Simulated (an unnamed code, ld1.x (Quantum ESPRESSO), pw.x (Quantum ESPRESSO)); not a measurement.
Equation-of-state test of one ultrasoft potential (Ra)

| Quantity | Value |
| --- | --- |
| Element | radium |
| Generator | ld1.x (Quantum ESPRESSO) 7.5 |
| Type | ultrasoft |
| Functional | PBE |
| Relativity | scalar-relativistic |
| Frozen core | [Xe] 4f14 5d10 |
| Valence charge | 10 |
| Reference configuration | 6s2 6p6 6d0 7s2 7p0 |
| Partial waves | 6s (bound): rcut 2.75, rcutus 3.10 bohr; 7s (bound): rcut 2.75, rcutus 3.10 bohr; 6p (bound): rcut 2.70, rcutus 3.10 bohr; 7p (bound, empty): rcut 2.70, rcutus 3.10 bohr; 6d (bound, empty): rcut 4.05, rcutus 4.30 bohr; 6d channel at 0.65 Ry: rcut 4.05, rcutus 4.30 bohr |
| Local potential | all-electron potential smoothed inside 3.25 bohr (lloc = -2) |
| Core correction | none |
| Augmentation charge | PSQ, inside the norm-conserving radii |

Crystal test: fcc Ra in pw.x 7.5, no spin, 9³ k-points, Fermi–Dirac smearing 0.01 Ry, cutoffs 40/320 Ry. The reference is all-electron LAPW (unnamed code) with the same functional, mesh and smearing; V0 and B0 come from Birch–Murnaghan fits to the pressures at five volumes. Errors are pseudo minus all-electron; Δ is the rms difference of the E(V) curves that follow from these fits, minima aligned, over ±6 % about the mean V0. Mesh and smearing are coarse, so the numbers serve the comparison and aren't converged zero-temperature values; the lattice is a test structure that the element need not adopt.

The all-electron pressure does not pass through zero within these volumes, so pressures are compared.

Problem. How far does the potential miss the all-electron equation of state?

Solution. mean pressure error (GPa): +0.13. This is a poor potential for the solid. Atomic configuration tests: test run stopped at test 2 of 7 (negative rho).

```json
{"V (Å³/atom)": "64.820", "P all-electron (GPa)": "0.85", "P pseudo (GPa)": "1.03"}
{"V (Å³/atom)": "66.526", "P all-electron (GPa)": "0.60", "P pseudo (GPa)": "0.76"}
{"V (Å³/atom)": "68.232", "P all-electron (GPa)": "0.38", "P pseudo (GPa)": "0.51"}
{"V (Å³/atom)": "69.938", "P all-electron (GPa)": "0.19", "P pseudo (GPa)": "0.29"}
{"V (Å³/atom)": "71.644", "P all-electron (GPa)": "0.01", "P pseudo (GPa)": "0.09"}
```

Problem. At the middle volume, how do free energy and pressure move when the wave cutoff is lowered (ecutrho held at 320 Ry)?

Solution.

```
cutoff (Ry)  shift of F (meV/atom)  shift of P (GPa)
         18                   +2.7             -0.01
         24                   +0.7             -0.01
         32                   +0.2             -0.00
```

Input at the middle volume:

```
&control
  calculation='scf', prefix='x', pseudo_dir='./', outdir='./tmp', tstress=.true., disk_io='low'
/
&system
  ibrav=0, nat=1, ntyp=1, ecutwfc=40, ecutrho=320, nbnd=12,
  occupations='smearing', smearing='fd', degauss=0.01
/
&electrons
  conv_thr=1e-09, mixing_beta=0.4, electron_maxstep=70
/
ATOMIC_SPECIES
Ra 1.0 Ra.UPF
CELL_PARAMETERS angstrom
  0.00000000 3.24329188 3.24329188
  3.24329188 0.00000000 3.24329188
  3.24329188 3.24329188 0.00000000
ATOMIC_POSITIONS crystal
Ra 0.0000 0.0000 0.0000
K_POINTS automatic
9 9 9 0 0 0
```

```bash
pw.x < Ra.scf.in > Ra.scf.out
```

Lines of the output:

```
Message from routine setup:
     using ibrav=0 with symmetry is DISCOURAGED, use correct ibrav instead
     lattice parameter (alat)  =       8.6676  a.u.
     unit-cell volume          =     460.4524 (a.u.)^3
     number of electrons       =        10.00
     number of Kohn-Sham states=           12
     kinetic-energy cutoff     =      40.0000  Ry
     charge density cutoff     =     320.0000  Ry
     scf convergence threshold =      1.0E-09
     Exchange-correlation= PBE
     number of k points=    35  Fermi-Dirac smearing, width (Ry)=  0.0100
     iteration #  1     ecut=    40.00 Ry     beta= 0.40
     total energy              =     -48.95268028 Ry
     estimated scf accuracy    <       0.00349807 Ry
     iteration #  2     ecut=    40.00 Ry     beta= 0.40
     total energy              =     -48.95269172 Ry
     estimated scf accuracy    <       0.00095525 Ry
     iteration #  3     ecut=    40.00 Ry     beta= 0.40
     total energy              =     -48.95277732 Ry
     estimated scf accuracy    <       0.00003618 Ry
     iteration #  4     ecut=    40.00 Ry     beta= 0.40
     total energy              =     -48.95279845 Ry
     estimated scf accuracy    <       0.00000156 Ry
     iteration #  5     ecut=    40.00 Ry     beta= 0.40
     total energy              =     -48.95279923 Ry
     estimated scf accuracy    <       0.00000044 Ry
     iteration #  6     ecut=    40.00 Ry     beta= 0.40
     total energy              =     -48.95279927 Ry
     estimated scf accuracy    <       0.00000009 Ry
     iteration #  7     ecut=    40.00 Ry     beta= 0.40
     total energy              =     -48.95279929 Ry
     estimated scf accuracy    <       0.00000005 Ry
     iteration #  8     ecut=    40.00 Ry     beta= 0.40
     total energy              =     -48.95279929 Ry
     estimated scf accuracy    <          5.1E-09 Ry
     iteration #  9     ecut=    40.00 Ry     beta= 0.40
     the Fermi energy is     6.1303 ev
!    total energy              =     -48.95279929 Ry
     estimated scf accuracy    <          4.5E-10 Ry
     smearing contrib. (-TS)   =      -0.00577569 Ry
     The total energy is F=E-TS. E is the sum of the following terms:
     one-electron contribution =     -12.52943140 Ry
     hartree contribution      =       7.86260257 Ry
     xc contribution           =      -6.87676926 Ry
     ewald contribution        =     -37.40342551 Ry
     convergence has been achieved in   9 iterations
          total   stress  (Ry/bohr**3)                   (kbar)     P=        5.14
```

The run at the middle volume (35 k-points, 9 iterations) took about 19 s on one core of a shared host (Neoverse-V1, 64 threads, 495 GiB, load 80).
